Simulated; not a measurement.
Harmonic frequencies (cm⁻¹) at PBE0-D4/def2-TZVP from the program: 181, 214, 229, 281, 352, 538, 548, 674, 676, 790, 932, 952, 974, 1122, 1140, 1196, 1323, 1348, 1390, 1410, 1478, 1480, 1491, 1502, 2233, 3032, 3052, 3054, 3128, 3132, 3140, 3141, 3484.

**Question.** Which molecule is it?
A. `C=C/C=C/C`
B. `C1C[C@H]2C[C@@H]12`
C. `C=CCC=C`
D. `C#CC(C)C`

**Answer.** D.

Wall-clock times of runs on species here: PBE0-D4/def2-TZVP vibrational analysis (4 runs), 95 s to 2.7 min each. They ran on 4 threads of AMD EPYC 7R43 or Arm Neoverse V1 (where recorded). Some shared hosts; development build.
